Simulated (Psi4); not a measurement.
**HF/def2-SVP (sweep point 1) run of [S3]2− ([S3]2-)**

What is the vertical ionisation energy of [S3]2− ([S3]2-) at HF/def2-SVP (sweep point 1)? The job is set up through a Python script.

The calculation is run with Psi4 1.11.

## Step 1: The structure to begin with

[S3]2− has 3 atoms, charge -2, and is taken as a singlet. Geometry: relaxed at GFN2-xTB.

Bond lengths: S1–S2 2.028 Å, S2–S3 2.028 Å. Angles: S1–S2–S3 112.4°.

## Step 2: The energy at HF/def2-SVP (sweep point 1)

Contents of calc.py:

```python
import psi4

psi4.set_memory(1600000000)
psi4.set_num_threads(1)
psi4.set_output_file('output.dat', False)

geom = psi4.geometry("""
-2 1
S      1.34848967    -0.30063653     2.95581512
S     -0.76626505     1.19109438     0.12846358
S     -0.58222462    -0.89043895    -3.08427870
units bohr
symmetry c1
""")

psi4.set_options(dict(basis='def2-SVP', puream=True, scf_type='pk'))

e, wfn = psi4.energy("scf", molecule=geom, return_wfn=True)
print(f'total energy {e:.8f} hartree = {e * 27.211386:.5f} eV')
```

On the command line:

```console
$ python calc.py
```

output.dat:

```text
[...]
  Running in c1 symmetry.
[...]
  Nuclear repulsion =  173.783652772933920
[...]
  Multiplicity = 1
[...]
  Nalpha       = 25
  Nbeta        = 25
[...]
    Number of basis functions: 54
[...]
   @RHF iter   1: -1191.98605806348769   -3.82140e-01   5.98927e-03 ADIIS/DIIS
[...]
   @RHF iter   8: -1192.05493132310130   -1.30318e-07   6.57292e-07 DIIS
[...]
    Orbital Energies [Eh]
    ---------------------
    Doubly Occupied:
       1A    -91.511700     2A    -91.435531     3A    -91.435496
       4A     -8.545055     5A     -8.470044     6A     -8.470032
       7A     -6.233723     8A     -6.231465     9A     -6.229219
      10A     -6.159771    11A     -6.159754    12A     -6.155543
      13A     -6.155534    14A     -6.155152    15A     -6.155148
      16A     -0.609808    17A     -0.456280    18A     -0.308698
      19A     -0.061602    20A     -0.048221    21A     -0.044505
      22A      0.071982    23A      0.090247    24A      0.096232
      25A      0.154980
[...]
  @RHF Final Energy: -1192.05493132310130
   => Energetics <=
    Nuclear Repulsion Energy =            173.7836527729339196
    One-Electron Energy =               -2018.4394886355669314
    Two-Electron Energy =                 652.6009045395319390
    Total Energy =                      -1192.0549313231010728
[...]
 Multipole Moments:
 ------------------------------------------------------------------------------------
     Multipole            Electronic (a.u.)      Nuclear  (a.u.)        Total (a.u.)
 ------------------------------------------------------------------------------------
 L = 1.  Multiply by 2.5417464519 to convert [e a0] to [Debye]
 Dipole X            :         -0.6238121           -0.0000000           -0.6238121
 Dipole Y            :         -0.0592740            0.0000000           -0.0592740
 Dipole Z            :         -0.0000000            0.0000000           -0.0000000
 Magnitude           :                                                    0.6266219
[...]
```

Standard output:

```text
total energy -1192.05493132 hartree = -32437.46687 eV
```

Run time: 1.9 s. Hardware: 1 thread of Intel Xeon Platinum 8559C (Emerald Rapids), shared host; peak memory 0.2 GiB.

## Step 3: Doublet [S3]− at the same level

Contents of run.py:

```python
import psi4

psi4.set_memory('1600 MB')
psi4.set_num_threads(1)
psi4.set_output_file('run.log', False)

molecule = psi4.geometry("""
-1 2
S      1.34848967    -0.30063653     2.95581512
S     -0.76626505     1.19109438     0.12846358
S     -0.58222462    -0.89043895    -3.08427870
units bohr
symmetry c1
""")

psi4.set_options({
    'basis': 'def2-SVP',
    'reference': 'uhf',
    'puream': True,
    'scf_type': 'pk',
    'maxiter': 150,
})

E = psi4.energy('scf')
print(f'scf energy: {E:.10f} Eh')
for k, v in sorted(psi4.core.scalar_variables().items()):
    print(f'{k:45s} {v:18.10f}')
```

On the command line:

```console
$ python run.py
```

run.log:

```text
[...]
  Running in c1 symmetry.
[...]
  Nuclear repulsion =  173.783652772933920
[...]
  Multiplicity = 2
[...]
  Nalpha       = 25
  Nbeta        = 24
[...]
    Number of basis functions: 54
[...]
   @UHF iter   1: -1192.17608205676152   -5.72164e-01   5.19398e-03 ADIIS/DIIS
[...]
   @UHF iter  11: -1192.23102777255144   -1.51138e-08   6.75724e-07 DIIS
[...]
   @S^2 Observed:                7.625524357E-01
[...]
    Orbital Energies [Eh]
    ---------------------
    Alpha Occupied:
       1A    -91.803958     2A    -91.691735     3A    -91.691655
       4A     -8.835042     5A     -8.726444     6A     -8.726367
       7A     -6.528818     8A     -6.520696     9A     -6.518137
      10A     -6.415977    11A     -6.415893    12A     -6.413854
      13A     -6.413778    14A     -6.409643    15A     -6.409569
      16A     -0.883007    17A     -0.710796    18A     -0.573870
      19A     -0.325189    20A     -0.311733    21A     -0.299177
      22A     -0.183215    23A     -0.148882    24A     -0.138607
      25A     -0.117393
    Alpha Virtual:
[...]
  @UHF Final Energy: -1192.23102777255144
   => Energetics <=
    Nuclear Repulsion Energy =            173.7836527729339196
    One-Electron Energy =               -2006.1321505831813283
    Two-Electron Energy =                 640.1174700376960800
    Total Energy =                      -1192.2310277725514425
  UHF NO Occupations:
  HONO-2 :   23  A 1.9983651
  HONO-1 :   24  A 1.9980526
[...]
 Multipole Moments:
 ------------------------------------------------------------------------------------
     Multipole            Electronic (a.u.)      Nuclear  (a.u.)        Total (a.u.)
 ------------------------------------------------------------------------------------
 L = 1.  Multiply by 2.5417464519 to convert [e a0] to [Debye]
 Dipole X            :         -0.6133655           -0.0000000           -0.6133655
 Dipole Y            :         -0.0575594            0.0000000           -0.0575594
 Dipole Z            :         -0.0000000            0.0000000           -0.0000000
 Magnitude           :                                                    0.6160603
[...]
```

Standard output:

```text
scf energy: -1192.2310277726 Eh
CURRENT ENERGY                                  -1192.2310277726
CURRENT REFERENCE ENERGY                        -1192.2310277726
DD SOLVATION ENERGY                                 0.0000000000
HF KINETIC ENERGY                                1192.3129015416
HF POTENTIAL ENERGY                             -2384.5439293141
HF TOTAL ENERGY                                 -1192.2310277726
HF VIRIAL RATIO                                     1.9999313320
NUCLEAR REPULSION ENERGY                          173.7836527729
ONE-ELECTRON ENERGY                             -2006.1321505832
PCM POLARIZATION ENERGY                             0.0000000000
PE ENERGY                                           0.0000000000
SCF ITERATION ENERGY                            -1192.2310277726
SCF ITERATIONS                                     11.0000000000
SCF TOTAL ENERGY                                -1192.2310277726
TWO-ELECTRON ENERGY                               640.1174700377
```

Wall time 2 s (1 thread of Intel Xeon Platinum 8559C (Emerald Rapids), shared host); peak memory 0.2 GiB.

## Step 4: Summary of results

At HF/def2-SVP (sweep point 1):

| quantity | value |
| --- | --- |
| singlet [S3]2−: total energy | -1192.05493 Eh |
| singlet [S3]2−: HOMO energy | 4.22 eV |
| singlet [S3]2−: LUMO energy | 15.55 eV |
| singlet [S3]2−: HOMO–LUMO gap (to an unbound level, set by the basis) | 11.33 eV |
| doublet [S3]−: total energy | -1192.23103 Eh |
| doublet [S3]−: HOMO energy (highest over α and β) | -2.58 eV |
| doublet [S3]−: LUMO energy (lowest over α and β) | 5.40 eV |
| doublet [S3]−: ⟨S²⟩ | 0.763 |
| vertical detachment energy (to the doublet anion) | -4.792 eV |

The species is unbound against losing an electron at this level, by 4.79 eV (−462 kJ/mol); missing correlation or diffuse functions can give that sign where the real anion is bound. The HOMO (singlet [S3]2−) lies at positive energy, 4.22 eV: the electron is unbound at this level or held by a compact basis; values depend on the basis.
